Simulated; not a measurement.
Zinc-blende HgS (metastable phase)

Calculation: r²SCAN-D4 (PAW).

Run with plane-wave cutoff 560 eV, 10×10×10 k mesh, Fermi–Dirac smearing 0.01 eV, scalar-relativistic PAW data made under PBE.

Cell (relaxed at this level):

```xyz
2
Lattice="0.0000 2.9528 2.9528 2.9528 0.0000 2.9528 2.9528 2.9528 0.0000" Properties=species:S:1:pos:R:3 pbc="T T T"
Hg     0.0000     0.0000     0.0000
S      1.4764     1.4764     1.4764
```

```json
{
  "bulk modulus B0": "60.7 GPa",
  "band_gap": "zero (no gap)",
  "pressure derivative B′ of the bulk modulus": "4.8"
}
```

Spin–orbit coupling is not included; it can open a gap where bands touch, and shift volumes and moduli.

Static lattice: no zero-point or thermal effects.

It cost about 90 core-seconds (a rough figure) of CPU time.
